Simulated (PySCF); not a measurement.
**triplet [NO2]−: levels of theory compared**

We compute a comparison of 6 runs (UB3LYP/6-31G*, U-wB97M-V/def2-TZVPPD, UB3LYP/def2-TZVPPD, UBLYP/def2-TZVPPD, UM06-2X/def2-TZVPPD, UTPSS/def2-TZVPPD) of triplet [NO2]−. 

The results are computed with PySCF 2.14.0.

1 further run of the same task is left out (set aside as unsound or not needed).

**1. The system as given**

[NO2]−: 3 atoms, total charge -1, spin state triplet. As SMILES of the parent species, `O=N[O-]`. Geometry: relaxed at PBE0-D4/def2-TZVPD. That shape belongs to the parent species and isn't relaxed for this state.

Bond lengths: O1–N2 1.245 Å, N2–O3 1.245 Å. Angles: O1–N2–O3 116.8°.

**2. A single-point energy at UB3LYP/6-31G(d) (spherical functions) (run 1)**

Contents of run.py:

```python
from pyscf import gto, dft

mol = gto.M(
    atom='O 0.322840 0.992650 0.287620; N 0.325750 -0.245400 0.151990; O -0.648590 -0.747260 -0.439610',
    basis='6-31g*',
    charge=-1,
    verbose=4,
    max_memory=1860,
    spin=2,
)

calc0 = dft.UKS(mol, xc='b3lyp')
calc0.conv_tol = 1e-10
calc0.grids.level = 5
calc0.kernel()
if not calc0.converged:
    calc0 = calc0.newton().run(calc0.mo_coeff, calc0.mo_occ)

etot = calc0.e_tot
print(f'total energy: {etot:.8f} hartree')
```

Command:

```bash
OMP_NUM_THREADS=1 python run.py
```

What it wrote:

```text
PySCF version 2.14.0

[... 52 lines left out ...]
WARN: HOMO -0.107282038477719 >= LUMO -0.263539524152216
[... 46 lines left out ...]
converged SCF energy = -205.027186982016  <S^2> = 2.0067442  2S+1 = 3.0044927
total energy: -205.02718698 hartree
```

Wall time 6.6 s (1 thread of Arm Neoverse V1, shared host); peak memory 0.26 GiB.

**3. A single-point energy at U-wB97M-V/def2-TZVPPD (run 2)**

Contents of job.py:

```python
from pyscf import gto, dft

mol = gto.M(
    atom='''
O        0.322840       0.992650       0.287620
N        0.325750      -0.245400       0.151990
O       -0.648590      -0.747260      -0.439610
''',
    spin=2,
    max_memory=1860,
    verbose=3,
    basis='def2-tzvppd',
    charge=-1,
)

mf = dft.UKS(mol)
mf.xc = 'wb97m-v'
mf.conv_tol = 1e-10
mf.grids.level = 5
mf.nlcgrids.level = 1
mf.kernel()
if not mf.converged:
    mf = mf.newton().run(mf.mo_coeff, mf.mo_occ)

etot = mf.e_tot
print('E(%s) = %.9f' % ('WB97M-V', etot))
```

Command:

```bash
OMP_NUM_THREADS=1 python job.py
```

What it wrote:

```text
WARN: HOMO -0.0724289937400471 >= LUMO -0.250829294392432

converged SCF energy = -205.100867633436  <S^2> = 2.0105421  2S+1 = 3.0070198
E(WB97M-V) = -205.100867633
```

Run time: 94 s. Hardware: 1 thread of Arm Neoverse V1, shared host; peak memory 0.68 GiB.

Runs 3 to 4 aren't shown in full; the table further down has their settings and results.

**4. A single-point energy at UM06-2X/def2-TZVPPD (run 5)**

Contents of calc.py:

```python
from pyscf import gto, dft

mol = gto.Mole()
mol.atom = 'O 0.322840 0.992650 0.287620; N 0.325750 -0.245400 0.151990; O -0.648590 -0.747260 -0.439610'
mol.charge = -1
mol.spin = 2
mol.verbose = 3
mol.basis = 'def2-tzvppd'
mol.max_memory = 1860
mol.build()

myscf = dft.UKS(mol, xc='m06-2x')
myscf.grids.level = 5
myscf.conv_tol = 1e-10
myscf.kernel()
if not myscf.converged:
    myscf = myscf.newton().run(myscf.mo_coeff, myscf.mo_occ)

e_final = myscf.e_tot
print('Final energy', e_final)
```

Command:

```bash
OMP_NUM_THREADS=1 python calc.py
```

What it wrote:

```text
WARN: HOMO -0.0835375492223918 >= LUMO -0.257989167963025

converged SCF energy = -205.069604799539  <S^2> = 2.0166439  2S+1 = 3.0110755
Final energy -205.06960479953864
```

Run time: 63 s. Hardware: 1 thread of Arm Neoverse V1, shared host; peak memory 0.68 GiB.

**5. A single-point energy at UTPSS/def2-TZVPPD (run 6)**

Contents of calc.py:

```python
from pyscf import gto, dft

system = gto.Mole()
system.atom = '''
O      0.610079     1.875837     0.543523
N      0.615578    -0.463739     0.287219
O     -1.225657    -1.412117    -0.830743
'''
system.spin = 2
system.verbose = 3
system.charge = -1
system.max_memory = 1860
system.basis = 'def2-tzvppd'
system.unit = 'bohr'
system.build()

ks = dft.UKS(system)
ks.xc = 'tpss'
ks.conv_tol = 1e-10
ks.grids.level = 5
ks.kernel()
if not ks.converged:
    ks = ks.newton().run(ks.mo_coeff, ks.mo_occ)

etot = ks.e_tot
print(f'total energy: {etot:.8f} hartree')
```

Command:

```bash
OMP_NUM_THREADS=1 python calc.py
```

What it wrote:

```text
WARN: HOMO -0.117880504618192 >= LUMO -0.262159374679051

WARN: HOMO 0.21545773844327 >= LUMO 0.185666240332097

WARN: HOMO 0.0936874756933506 >= LUMO 0.029993160972424

WARN: HOMO 0.165429116146576 >= LUMO 0.0971663581438023

WARN: HOMO 0.143004673459722 >= LUMO 0.0807492273229542

WARN: HOMO 0.146595738833854 >= LUMO 0.0843734029056051

WARN: HOMO 0.145348411213692 >= LUMO 0.0832105199574755

WARN: HOMO 0.145235971363982 >= LUMO 0.0831190418057943

WARN: HOMO 0.145188525957572 >= LUMO 0.0831214786256069

WARN: HOMO 0.14522538729906 >= LUMO 0.0831631006590996

WARN: HOMO 0.145238942759228 >= LUMO 0.0831782079888583

WARN: HOMO 0.145237663655547 >= LUMO 0.0831765787089012

WARN: HOMO 0.145238297285333 >= LUMO 0.0831770744007798

converged SCF energy = -205.188171202661  <S^2> = 2.0065914  2S+1 = 3.0043911
total energy: -205.18817120 hartree
```

Run time: 61 s. Hardware: 1 thread of Arm Neoverse V1, shared host; peak memory 0.68 GiB.

**6. The series**

| run | level | nlc grid | energy (Eh) | HOMO energy (eV) | LUMO energy (eV) | ⟨S²⟩ | wall time |
| --- | --- | --- | --- | --- | --- | --- | --- |
| 1 | UB3LYP/6-31G* (spherical functions) | – | -205.027187 | 4.24 | 4.74 | 2.007 | 6.6 s |
| 2 | U-wB97M-V/def2-TZVPPD | 1 | -205.100868 | 0.03 | 5.09 | 2.011 | 94 s |
| 3 | UB3LYP/def2-TZVPPD | – | -205.160488 | 2.59 | 2.85 | 2.011 | 27 s |
| 4 | UBLYP/def2-TZVPPD | – | -205.148720 | 4.04 | – | 2.006 | 23 s |
| 5 | UM06-2X/def2-TZVPPD | – | -205.069605 | 0.77 | 4.06 | 2.017 | 63 s |
| 6 | UTPSS/def2-TZVPPD | – | -205.188171 | 3.95 | – | 2.007 | 61 s |

**7. Outcome**

| quantity | value |
| --- | --- |
| run 6: total energy | -205.18817 Eh |
| run 6: HOMO energy (highest over α and β) | 3.95 eV |
| run 6: ⟨S²⟩ | 2.007 |

**Reading.** Totals of different functionals can't be ranked against each other. In runs 1, 2, 3, 4, 5, 6 the HOMO lies above zero, so the outermost electron may be held by the basis alone. All runs together took 4.6 min, the longest 94 s.
